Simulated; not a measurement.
**Cost against result**

Saddle point of C2H4ClF, closed shell (C₂H₄ClF (CC(F)Cl) → C₂H₃Cl (C=CCl) + HF; bonds formed: F1–H8; bonds broken: F1–C2, C5–H8), PBE0-D4/def2-TZVP structure:

F1  (-1.381, -0.986, 0.477)
C2  (-0.222, 0.128, -0.620)
H3  (-0.273, -0.615, -1.404)
Cl4  (-1.175, 1.495, -0.912)
C5  (0.751, 0.107, 0.386)
H6  (1.581, -0.576, 0.239)
H7  (0.947, 1.024, 0.927)
H8  (-0.229, -0.577, 0.907)
(Å)

Barriers are electronic and count from the start structure reached by relaxing down the imaginary mode.

Basis: as named in each row; cores frozen in the correlated methods. B3LYP uses VWN-RPA correlation. Extrapolation: Hartree–Fock as exp(−7.88 √X), correlation as X^−2.97.

Times are rough, for one single point on 2 threads of a shared host (Arm Neoverse V1).

The estimate by CCSD(T) at an estimated basis limit (MP2 extrapolated from triple and quadruple zeta, plus CCSD(T) − MP2 in triple zeta) is 66.84 kcal/mol.

| method | basis | time (s) | barrier (kcal/mol) | method less estimate |
| --- | --- | --- | --- | --- |
| HF | STO-3G | under 1 | 157.46 | 90.62 |
| PBE-D4 | STO-3G | under 1 | 92.30 | 25.46 |
| SPW92 | def2-SVP | under 1 | 59.37 | -7.46 |
| PBE-D4 | def2-SVP | under 1 | 60.04 | -6.80 |
| B3LYP-D4 | 6-31G | under 1 | 64.52 | -2.31 |
| PBE0-D4 | def2-SVP | 1 | 68.34 | 1.50 |
| SPW92 | def2-TZVPP | 1 | 54.85 | -11.99 |
| PBE-D4 | def2-TZVPP | 2 | 55.91 | -10.92 |
| BLYP-D4 | def2-TZVPP | 2 | 55.57 | -11.27 |
| BHLYP-D4 | def2-TZVPP | 3 | 71.43 | 4.59 |
| PBE0-D4 | def2-TZVPP | 3 | 64.47 | -2.37 |
| CCSD(T) | def2-SVP | 3 | 73.17 | 6.34 |
| B3LYP-D4 | def2-TZVPP | 3 | 62.49 | -4.34 |
| CAM-B3LYP-D4 | def2-TZVPP | 4 | 65.53 | -1.31 |
| wB97M-V | def2-SVP | 4 | 69.38 | 2.54 |
| r2SCAN-D4 | def2-TZVPP | 4 | 60.98 | -5.86 |
| r2SCAN0-D4 | def2-TZVPP | 5 | 67.11 | 0.28 |
| B2PLYP | def2-TZVPP | 6 | 64.18 | -2.66 |
| PBE-QIDH | def2-TZVPP | 6 | 68.86 | 2.02 |
| RPA on PBE | def2-TZVPP | 6 | 65.93 | -0.90 |
| wB97X-V | def2-TZVPP | 8 | 67.57 | 0.73 |
| B97M-V | def2-TZVPP | 9 | 64.35 | -2.48 |
| wB97M-V | def2-TZVPP | 10 | 65.30 | -1.54 |
| MP2 | def2-QZVPP | 20 | 66.09 | -0.75 |
| CCSD(T) | def2-TZVPP | 80 | 67.90 | 1.07 |

All methods are single points on the PBE0-D4 structures.

The T1 diagnostic stays at or below 0.020.
